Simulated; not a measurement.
Input (PBE0/6-31G*):

Input:
```yaml
crystal:
  periodic: [false, false, false]
  atoms:
    - {symbol: C, position_ang: [-0.16649132, 0.77560483, 0.01113563]}
    - {symbol: O, position_ang: [-0.09158675, -0.73334912, -0.01012874]}
    - {symbol: H, position_ang: [0.83810554, -1.00422090, -0.01541851]}
    - {symbol: H, position_ang: [0.44817495, 1.09642783, 0.89008978]}
    - {symbol: H, position_ang: [0.44536144, 1.12095706, -0.86045513]}
basis:
  gaussian:
    orbitals: 6-31G*
hamiltonian:
  xc: {name: PBE0}
total_charge: -1
```

End of the output:

```
integrals: 0.01 GiB planned
367 factors; integrals over basis functions are off by at most 6.4e-4 eV
mean field: 0.08 GiB planned
mean field evaluation 1: about -3124.2593 eV, gradient 2.3e1 eV
mean field evaluation 2: about -3124.0056 eV, gradient 2.8e1 eV
mean field evaluation 4: about -3125.5274 eV, gradient 1.1e0 eV
mean field evaluation 8: about -3125.5279 eV, gradient 3.6e-3 eV
mean field -3125.52789999 eV, -114.8610317657 hartree, gradient 2.1e-5 eV, S^2 0.000000; 0 other end points of the search recorded, 0 dependent functions left out
reference -3125.52791313 eV, -114.8610322486 hartree; 9, 9 occupied and 27, 27 virtual orbitals, 367 factors
Total energy: -3125.52791313 eV, -114.8610322486 hartree
```
